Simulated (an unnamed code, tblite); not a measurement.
# The cluster C₃B: a ladder of methods and basis sets

How do method and basis change the picture of the cluster C₃B (doublet)?

Computed with the unnamed code, Gaussian basis. Level: as each input shows.

Levels to be run: GFN1-xTB, GFN2-xTB, PBE-D4/def2-TZVP, r2SCAN-D4/def2-TZVP, BLYP-D4/def2-TZVP, B2PLYP/def2-TZVP, LC-ωPBE/def2-TZVP, LDA/def2-TZVP, HF/def2-TZVP, PBE-D4/def2-SVP, PBE0-D4/def2-SVP, HF/6-31G, B3LYP-D4/6-31G, PBE0-D4/def2-TZVPD, PBE-D4/def2-TZVPD, r2SCAN-D4/def2-TZVPD, CCSD(T)/def2-TZVPP, MP2/def2-TZVP, RPA/def2-TZVP, CCSD(T)/def2-TZVPD.

## (1) The relaxed structure

The doublet was relaxed beforehand with PBE-D4/def2-TZVP. At that level it is the lowest of the isomers that a small search found.

4 atoms, charge 0, spin multiplicity 2.

Bond lengths: B1–C3 1.389 Å, C2–C3 1.296 Å, C2–C4 1.316 Å. Angles: C3–C2–C4 179.7°, B1–C3–C2 179.1°.

PBE0-D4/def2-TZVP was run before; its log isn't repeated, and its numbers join the tables.

## (2) GFN1-xTB

Tight binding, by tblite at 300 K electronic temperature and without a spin-polarisation term:

```python
tblite.interface.Calculator('GFN1-xTB', numbers, positions, charge=0, uhf=1).singlepoint()
```

Energy -201.0225 eV.

## (3) GFN2-xTB

Tight binding, by tblite at 300 K electronic temperature and without a spin-polarisation term:

```python
tblite.interface.Calculator('GFN2-xTB', numbers, positions, charge=0, uhf=1).singlepoint()
```

Energy -198.1643 eV.

## (4) PBE-D4/def2-TZVP

start.molden holds the orbitals of an earlier run on this state, given as this run's starting guess.

in.yaml

```yaml
crystal:
  periodic: [false, false, false]
  atoms:
    - {symbol: B, position_ang: [-0.327588, -0.859955, -1.796822]}
    - {symbol: C, position_ang: [0.109929, 0.282612, 0.593102]}
    - {symbol: C, position_ang: [-0.109607, -0.263357, -0.561051]}
    - {symbol: C, position_ang: [0.327266, 0.840699, 1.764771]}
basis:
  gaussian: {orbitals: def2-TZVP, initial_orbitals: start.molden}
magnetization: {spin_polarized: true, initial_magnetization: 1}
hamiltonian: {xc: pbe, dispersion: d4}
scf: {omitted_lower_state_checks: [starts]}
output: {orbitals: {seedname: orbitals}}
```

Command:

```console
$ dft run in.yaml --threads 4 --pin off --events-out ev --progress --plain --max-ram 3916MiB
```

Further steps of the session: r2SCAN-D4/def2-TZVP; BLYP-D4/def2-TZVP; B2PLYP/def2-TZVP; LC-ωPBE/def2-TZVP; LDA/def2-TZVP; HF/def2-TZVP; PBE-D4/def2-SVP; PBE0-D4/def2-SVP; HF/6-31G; B3LYP-D4/6-31G; PBE0-D4/def2-TZVPD; PBE-D4/def2-TZVPD; r2SCAN-D4/def2-TZVPD; CCSD(T)/def2-TZVPP; MP2/def2-TZVP; RPA/def2-TZVP; CCSD(T)/def2-TZVPD.

**Question.** What will the summary of the whole plan be? Wanted: gap in def2-TZVP, named functionals and Hartree-Fock, smallest and largest; correlation energy, CCSD(T)/def2-TZVPP; correlation energy, MP2/def2-TZVP; correlation energy, CCSD(T)/def2-TZVPD; binding an atom, functionals in def2-TZVP; ⟨S²⟩ in def2-TZVP, named functionals and Hartree-Fock, smallest and largest; PBE0 total energy, smallest basis above largest.

**Answer**, as computed:

| quantity | value |
| --- | --- |
| gap in def2-TZVP, named functionals and Hartree-Fock, smallest and largest | 0.21 eV (LDA), 9.18 eV (HF) |
| correlation energy, CCSD(T)/def2-TZVPP | -13.47 eV |
| correlation energy, MP2/def2-TZVP | -11.27 eV |
| correlation energy, CCSD(T)/def2-TZVPD | -13.51 eV |
| binding an atom, functionals in def2-TZVP | 4.34 (B2PLYP) to 5.30 eV (LDA) |
| ⟨S²⟩ in def2-TZVP, named functionals and Hartree-Fock, smallest and largest | 1.753, 2.012 |
| PBE0 total energy, smallest basis above largest | 4.12 eV (def2-SVP, def2-TZVPD) |

**Reading.** Orbital gaps of the named functionals and Hartree-Fock in def2-TZVP span 0.21 eV (LDA) to 9.18 eV (HF); exact exchange widens it. Over the named functionals and Hartree-Fock in def2-TZVP spin contamination reaches 1.26 (HF), and every level is far from pure, so all describe a mixture with higher spin. Notes on CCSD(T)/def2-TZVPP: large T1 diagnostic, spin contamination, state flagged by the program.

Time and hardware: Arm Neoverse V1. PBE0-D4/def2-SVP single point in the unnamed code, 2.4 s on 4 threads; B3LYP-D4/6-31G single point in the unnamed code, 2.8 s on 4 threads; PBE0-D4/def2-TZVPD single point in the unnamed code, 3.4 s on 4 threads; r2SCAN-D4/def2-TZVP single point in the unnamed code, 11 s on 4 threads; CCSD(T)/def2-TZVPD single point in the unnamed code, 31 s on 4 threads. Each time covers all that its run computed. The hosts were shared with other jobs. The unnamed code was a development build.
